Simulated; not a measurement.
# Wurtzite InN: cohesive energy by level of theory

No measured value is used here.

```json
[
 {"level (code)": "LDA", "value (eV/atom)": "4.61", "cell (Å³/atom)": "15.05"},
 {"level (code)": "PBE", "value (eV/atom)": "3.68", "cell (Å³/atom)": "16.06"},
 {"level (code)": "r²SCAN", "value (eV/atom)": "3.69", "cell (Å³/atom)": "15.59"},
 {"level (code)": "B3LYP (VWN-RPA form)", "value (eV/atom)": "3.27", "cell (Å³/atom)": "15.99"},
 {"level (code)": "HSE06", "value (eV/atom)": "3.54", "cell (Å³/atom)": "15.45"},
 {"level (code)": "r²SCAN0", "value (eV/atom)": "3.50", "cell (Å³/atom)": "15.23"},
 {"level (code)": "Hartree–Fock", "value (eV/atom)": "1.64", "cell (Å³/atom)": "15.50"}
]
```

Free atoms are spin-polarised, in the lowest state found; at levels without +SOC their spin–orbit coupling is left out.  Density-functional levels without +SOC have no spin–orbit coupling, which shifts binding energies of heavy elements. Each level is taken at its own relaxed cell. Cutoffs and k meshes differ between the levels. The program's density-functional and Hartree–Fock values are scalar-relativistic unless marked +SOC, with PAW data made under PBE.

The program is a quantum-chemistry and plane-wave code.
